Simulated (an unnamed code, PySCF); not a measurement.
Dimer: HCl (SMILES Cl) (first 2 atoms) with H2S (SMILES S); geometry from B3LYP-D3(BJ)/def2-TZVP, rigid monomers moved along the line of their centres of mass till H2···S3 is 2.75 Å.
(charge 0, multiplicity 1):
| atom | x (Å) | y (Å) | z (Å) |
|---|---|---|---|
| Cl | 0.5536 | 0.1862 | -0.6266 |
| H | 0.4726 | 0.3489 | 0.6605 |
| S | 0.2526 | 0.4474 | 3.3957 |
| H | -0.8786 | -0.2769 | 3.3729 |
| H | 1.0226 | -0.6440 | 3.5390 |

Interaction energies are E(AB) − E(A) − E(B) at the monomers' geometry in the complex; basis-set methods are counterpoise corrected.

Cores are frozen in the correlated methods. CBS: X⁻³ extrapolation of the correlation energy, Hartree–Fock from the larger set.

Run with the unnamed code (Gaussian basis) for Hartree–Fock, density functionals and correlated methods; PySCF for the dispersion terms. Each number belongs to the level named beside it.

The comparison value is -3.13 kcal/mol (MP2/CBS(aug-cc-pV(T+d)Z, aug-cc-pV(Q+d)Z) + ΔCCSD(T)/aug-cc-pV(T+d)Z). It is a level with limits of its own, not the exact answer.

Question: Order these levels by how close they come to the comparison value for the interaction energy, closest first: PBE0-D3(BJ)/def2-TZVPPD, r2SCAN-D3(BJ)/def2-TZVPPD, PBE0/def2-TZVPPD. Give each level's value less the comparison value.

Answer: PBE0/def2-TZVPPD (0.02 kcal/mol), r2SCAN-D3(BJ)/def2-TZVPPD (-0.37 kcal/mol), PBE0-D3(BJ)/def2-TZVPPD (-0.60 kcal/mol)

The unnamed code is a first-principles code.
